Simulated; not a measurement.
hcp Zn, treated with r²SCAN+rVV10 (PAW).

Run with plane-wave cutoff 560 eV, 24×24×12 k mesh (along the axes of the cell as run), Fermi–Dirac smearing 0.05 eV, scalar-relativistic PAW data made under PBE.

The cell is scaled about its equilibrium volume:

Shape and atoms are relaxed at each volume.

```tsv
V (Å³/atom)	P (GPa)	c (Å)	a (Å)
13.643	3.35	4.699	2.589
13.927	1.77	4.807	2.587
14.211	-0.01	4.867	2.597
14.495	-1.57	4.927	2.607
14.779	-2.90	4.991	2.615
```

Note: on compression from 13.927 to 13.643 Å³/atom, a rises slightly, while c drops sharply. The axial ratio of Zn is soft and very sensitive to k-point sampling, and only one mesh was run, so this kink may be an artefact of the mesh and shouldn't be read as a property of zinc.
